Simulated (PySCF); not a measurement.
Two species compared at the same levels of theory.

First species: Cyanoketene, C₃HNO.
SMILES: `N#CC=C=O`

Second species: C4H7P.
Atom-mapped SMILES: `[CH2:1]=[CH:2]/[P:3]=[CH:4]/[CH3:5]` (hydrogens: H6, H7 on C1; H8 on C2; H9 on C4; H10, H11, H12 on C5)

Cartesian coordinates in Å at the GFN2-xTB level; atoms count from 1:
```
atom  x, y, z in Å
C1     2.8718    0.2446    0.1668
C2     1.6298   -0.1657   -0.0584
P3     0.1853    0.8206    0.4127
C4    -1.0402   -0.1952   -0.1169
C5    -2.4870    0.1243    0.0194
H6     3.0745    1.1900    0.6436
H7     3.7308   -0.3441   -0.1142
H8     1.4434   -1.1199   -0.5386
H9    -0.8141   -1.1454   -0.5888
H10   -2.6351    1.0882    0.5003
H11   -2.9659    0.1447   -0.9614
H12   -2.9921   -0.6428    0.6094
```

Levels: B3LYP/def2-SVPD for dipole moment, HOMO energy, LUMO energy, HOMO–LUMO gap, static isotropic polarisability and electronic spatial extent ⟨r²⟩ about the centre of nuclear charge; TDDFT B3LYP/def2-SVPD for lowest singlet excitation; TDA B3LYP/def2-SVPD for lowest triplet excitation (Tamm–Dancoff); GFN2-xTB for rotational constant A and rotational constant C. Geometries: GFN2-xTB. Each structure is a single optimised conformer of the isolated species, non-relativistic unless stated. Electronic properties by PySCF.

The conformers computed, where there is a choice (atom-mapped SMILES and torsion angles):
- `[CH2:1]=[CH:2]/[P:3]=[CH:4]/[CH3:5]`: C1–C2–P3–C4 180°

| property | column X | column Y |
| --- | --- | --- |
| dipole moment | 3.60 D | 1.19 D |
| HOMO energy | -7.81 eV | -6.45 eV |
| LUMO energy | -2.60 eV | -1.70 eV |
| HOMO–LUMO gap | 5.21 eV | 4.75 eV |
| lowest singlet excitation | 3.63 eV | 4.58 eV |
| lowest triplet excitation (Tamm–Dancoff) | 3.33 eV | 2.58 eV |
| static isotropic polarisability | 42.4 au | 82.3 au |
| electronic spatial extent ⟨r²⟩ about the centre of nuclear charge | 420 bohr² | 719 bohr² |
| rotational constant A | 30.349 GHz | 18.289 GHz |
| rotational constant C | 2.606 GHz | 1.722 GHz |

Q: Which column belongs to which species?

A: Column X is the first species and column Y the second. The first has 6 atoms and 34 electrons, the second 12 and 46.

Q: How does each property change from the first species to the second?

A: dipole moment -2.41 D; HOMO energy +1.36 eV; LUMO energy +0.90 eV; HOMO–LUMO gap -0.46 eV; lowest singlet excitation +0.95 eV; lowest triplet excitation (Tamm–Dancoff) -0.75 eV; static isotropic polarisability +39.9 au; electronic spatial extent ⟨r²⟩ about the centre of nuclear charge +299 bohr²; rotational constant A -12.060 GHz; rotational constant C -0.884 GHz.

On the first: A dipole of 3.60 D is allowed in Cs, and pure rotational transitions are dipole-allowed. The polarisability is 6.28 Å³ as a volume (1 au = 0.148185 Å³), or 1.25 au for each of the 34 electrons.

On the second: The vertical singlet–triplet gap S1 − T1 is 2.00 eV (TDDFT singlet less Tamm–Dancoff triplet; S1: HOMO−1→LUMO, weight 0.99; T1: HOMO→LUMO, weight 0.96). The principal polarisabilities are 52.3, 67.0 and 127.5 au; their mean is the isotropic value.

Time and hardware: of two timed runs behind this (TDDFT B3LYP/def2-SVPD; inputs of 6 to 12 atoms), the shorter took 6.1 s of wall time and the longer 22 s, on one thread of Intel Xeon Platinum 8259CL (where recorded). Some hosts were shared with other jobs.
